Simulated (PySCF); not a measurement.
Calculation: PBE-D3(BJ)/def2-TZVP // B3LYP-D3(BJ)/def2-TZVP run with PySCF. Gas-phase values, no solvent. Excitations are Tamm–Dancoff values on a coarser integration grid. The basis has no diffuse functions, so Rydberg states are missing or too high.

Reference species (SMILES): `FC(F)F` (neutral, multiplicity 1).

| Property | Result |
|---|---|
| brightest of the four lowest singlets (TDA) | 10.97 eV |
| HOMO | -9.46 eV |

Changed species: `FC(F)(F)F` (X = fluoro; the reference has X = H).

What does the change do to the brightest of the four lowest singlets (TDA) and HOMO?

the brightest of the four lowest singlets (TDA) rises by 2.41 eV, to 13.38 eV; the HOMO decreases by 0.87 eV, to -10.33 eV.
